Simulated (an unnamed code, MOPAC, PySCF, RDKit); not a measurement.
Dimer: HCl (SMILES Cl) (first 2 atoms) with HCl (SMILES Cl); geometry from B3LYP-D3(BJ)/def2-TZVP, rigid monomers moved along the line of their centres of mass till Cl1···H4 is 2.24 Å.
(charge 0, multiplicity 1):
| atom | x (Å) | y (Å) | z (Å) |
|---|---|---|---|
| Cl | -0.1630 | 0.3794 | -0.1016 |
| H | 0.9635 | -0.2287 | -0.1961 |
| Cl | 0.3451 | 0.1519 | 3.3537 |
| H | -0.0280 | 0.3372 | 2.1348 |

Interaction energies are E(AB) − E(A) − E(B) at the monomers' geometry in the complex; basis-set methods are counterpoise corrected. Rows marked so take none. RDKit's UFF carries no charges.

Frozen-core correlation. CBS: X⁻³ extrapolation of the correlation energy, Hartree–Fock from the larger set. Rows in 6-31G* carry no dispersion term and start afresh at each structure (6-31G* with six Cartesian d functions). The state that PM3 reach isn't checked.

Codes used: unnamed code; MOPAC for PM3 (differences of heats of formation); PySCF for 6-31G* rows, the dispersion terms; RDKit for the force fields. Each number belongs to the level named beside it.

| level | interaction energy (kJ/mol) |
|---|---|
| UFF | 46.9 |
| PM3 | -7.3 |
| PBE-D3(BJ)/def2-TZVPPD | -9.6 |
| B3LYP/6-31G* (no counterpoise) | -3.2 |
| PBE0/def2-TZVPPD | -5.3 |
| M06-2X/6-31G* (no counterpoise) | -5.4 |
| MP2/aug-cc-pV(D+d)Z | -2.8 |
| CCSD/aug-cc-pV(T+d)Z | [?] |
| MP2/CBS(aug-cc-pV(T+d)Z, aug-cc-pV(Q+d)Z) + ΔCCSD(T)/aug-cc-pV(T+d)Z | -5.5 |

Q: Fill in the missing entries.

A: 
- CCSD/aug-cc-pV(T+d)Z, interaction energy (kJ/mol): -2.0
